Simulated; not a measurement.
Reaction (substitution at a C–C bond): `CC#CO` + `c1cc[nH]c1` → `Cn1cccc1` + `C#CO`

Gas-phase electronic energies from the program, PBE0-D4/def2-TZVP geometries. CBS: MP2 limit from def2 TZ/QZ plus the TZ coupled-cluster correction, frozen cores. This one scheme is used for every species. DFT in def2-TZVPP. B3LYP here is the variant with VWN-RPA as its local correlation; programs differ in this. One conformer a species, not always the lowest.

```
     species  B3LYP energy (Eh)
     `CC#CO`         -191.94871
`c1cc[nH]c1`         -210.25619
  `Cn1cccc1`         -249.57918
      `C#CO`         -152.61115
```

**Question.** Work out ΔE.

**Answer.** ΔE = (-249.57918) + (-152.61115) − (-191.94871) − (-210.25619) = 0.01457 Eh = +38.3 kJ/mol. CCSD(T)/CBS gives +32.3 kJ/mol.

Largest T1 diagnostic among the species: 0.013.

Leaving LDA and LC-ωPBE aside and taking each functional with its dispersion term where it has one, the values, not all of them listed here, spread over 7.1 kJ/mol, from BLYP-D4 to HSE06-D4. In def2-TZVPP, CCSD(T) changes the Hartree–Fock value by −6.4 kJ/mol (the triples alone add −1.8 kJ/mol) and MP2 changes it by −6.8 kJ/mol.

Wall times of runs on species here (5 to 13 atoms): LC-wPBE/def2-TZVPP single point (3 runs), 0.55 to 2.8 s each; PBE0-D4/def2-TZVP vibrational analysis (4 runs), 10 s to 3.4 min each. They ran on 2 to 4 threads of Arm Neoverse V2 or Intel Xeon Platinum 8488C (where recorded). Some hosts were shared, and the program was a development build.
